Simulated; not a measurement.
Isolated molecules relaxed with PBE0-D4/def2-TZVP; ΔE leaves out vibrations. CCSD(T)/CBS adds triple-zeta CCSD(T) − MP2 to the extrapolated MP2 energy (def2 sets, frozen cores). This one scheme is used for every species. Functionals use def2-TZVPP. One conformer a species, not always the lowest.

Reaction (hydrogenolysis of a C–N bond): `C=C(N)CO` + H₂ → `C=CCO` + NH₃

CCSD(T)/CBS gives -60.0 kJ/mol.

**Question.** Another level gave -47.6 kJ/mol. Which?
A. BHLYP/def2-TZVPP
B. r2SCANh/def2-TZVPP
C. PBE-D4/def2-TZVPP
D. LC-ωPBE/def2-TZVPP

**Answer.** B. r2SCANh -47.6, LC-ωPBE -53.1, BHLYP -63.2, PBE-D4 -43.0 kJ/mol.

Largest T1 diagnostic among the species: 0.011.

From BLYP to BHLYP (50 % exact exchange), in def2-TZVPP and without D4, ΔE moves by −4.6 kJ/mol. At CCSD(T), def2-SVP lies +12.2 kJ/mol from the extrapolated value and def2-TZVPP +0.4 kJ/mol.

CCSD(T)/CBS has its own doubt, a few kJ/mol and more with outer-core shells, so smaller differences from it don't rank the levels.

Wall-clock times of runs on species here: PBE0-D4/def2-TZVP vibrational analysis (4 runs), 0.15 to 74 s each. They ran on 2 to 4 threads of various AMD EPYC, Arm Neoverse and Intel Xeon processors (where recorded). Some shared hosts; development build.
